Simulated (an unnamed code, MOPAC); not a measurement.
Process, species as SMILES: [CH2-]SC → CC[S-]

Wanted: isomerisation energy (enthalpy at 298 K), in kcal/mol. Conventions: frozen cores in correlated levels; no dispersion term unless named; non-relativistic; no spin-orbit coupling. CBS(X,Y): correlation extrapolated as X^-3; Hartree-Fock from the larger set. [CCSD(T)-MP2]/basis is that difference in the basis named. Ab initio and DFT rows: single points at B3LYP-D3(BJ) geometries (unnamed code), with unscaled harmonic terms from B3LYP/6-31G* at its own minima. Semi-empirical rows: MOPAC heats of formation at their own minima for 298 K. Sets without +, aug- or the D of def2-TZVPD hold no diffuse functions, which anions need.

```csv
species,coefficient,"E at B3LYP/STO-3G (unnamed code), Eh","E at wB97M-V/def2-TZVPD (unnamed code), Eh","H(298 K) - E, kcal/mol","heat of formation at MNDO (MOPAC), kcal/mol"
[CH2-]SC,-1,-471.82733,-477.33873,41.33,10.70
CC[S-],+1,-471.86626,-477.40766,43.99,-20.14
```

Coupled cluster (unnamed code) is a level with limits of its own, used here on species with T1 under 0.025 (0.045 for open shells) and stable references: RI-MP2/CBS(aug-cc-pV(T+d)Z,aug-cc-pV(Q+d)Z)+[CCSD(T)-MP2]/aug-cc-pV(T+d)Z. Value to compare with, RI-MP2/CBS(aug-cc-pV(T+d)Z,aug-cc-pV(Q+d)Z)+[CCSD(T)-MP2]/aug-cc-pV(T+d)Z (unnamed code): -40.0 kcal/mol. 1 Eh = 627.5095 kcal/mol.

### Question
Work the quantity out at each level, and compare with RI-MP2/CBS(aug-cc-pV(T+d)Z,aug-cc-pV(Q+d)Z)+[CCSD(T)-MP2]/aug-cc-pV(T+d)Z (unnamed code).

### Answer

- B3LYP/STO-3G: the sum of coefficient times E is -0.03893 Eh, or -24.43 kcal/mol; the thermal terms add 2.66. Result: -21.8 kcal/mol. Its difference against RI-MP2/CBS(aug-cc-pV(T+d)Z,aug-cc-pV(Q+d)Z)+[CCSD(T)-MP2]/aug-cc-pV(T+d)Z (unnamed code) is 18.2 kcal/mol.
- wB97M-V/def2-TZVPD: the sum of coefficient times E is -0.06893 Eh, or -43.25 kcal/mol; the thermal terms add 2.66. Result: -40.6 kcal/mol. Its difference against RI-MP2/CBS(aug-cc-pV(T+d)Z,aug-cc-pV(Q+d)Z)+[CCSD(T)-MP2]/aug-cc-pV(T+d)Z (unnamed code) is -0.6 kcal/mol.
- MNDO: the sum of coefficient times heat of formation is -30.84 kcal/mol; it needs no thermal term. Its difference against RI-MP2/CBS(aug-cc-pV(T+d)Z,aug-cc-pV(Q+d)Z)+[CCSD(T)-MP2]/aug-cc-pV(T+d)Z (unnamed code) is 9.2 kcal/mol.
